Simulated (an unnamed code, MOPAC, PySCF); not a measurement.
Species: C₂H₅N (charge 0, singlet). SMILES: C1CN1
Geometry from a B3LYP-D3(BJ)/def2-TZVP (unnamed code) optimisation:
```
C
H 1 1.0830
H 1 1.0841 2 114.71
N 1 1.4686 2 114.80 3 -142.73
H 4 1.0144 1 110.39 2 146.03
C 4 1.4686 5 110.39 1 -65.01
H 6 1.0830 4 114.80 5 -146.03
H 6 1.0841 7 114.71 4 -142.73
```

Wanted: vertical ionisation energy to the doublet, in eV. Set-up: no spin-orbit coupling; each state is the SCF solution reached for its charge and spin; open shells spin-unrestricted; no dispersion term unless named; 6-31G* and kin with 6d, 5d where marked; non-relativistic. First-principles rows: single points at B3LYP-D3(BJ) geometries (unnamed code). Semi-empirical rows: differences of heats of formation at the shared geometry for vertical values.

| species | coefficient | E at M06-2X/6-31G* (5d) (PySCF), Eh | E at PBE0/def2-TZVPD (unnamed code), Eh | heat of formation at PM6 (MOPAC), kcal/mol |
|---|---|---|---|---|
| charge 1, doublet | +1 | -133.49309 | -133.45668 | 257.33 |
| charge 0, singlet | -1 | -133.85248 | -133.81456 | 32.35 |

 1 Eh = 27.2114 eV and 1 eV = 23.0605 kcal/mol.

Question: Work the quantity out at each level.

Answer: 
- M06-2X/6-31G* (5d): the sum of coefficient times E is 0.35939 Eh, or 9.780 eV. Result: 9.78 eV.
- PBE0/def2-TZVPD: the sum of coefficient times E is 0.35788 Eh, or 9.738 eV. Result: 9.74 eV.
- PM6: the sum of coefficient times heat of formation is 224.98 kcal/mol, or 9.76 eV.
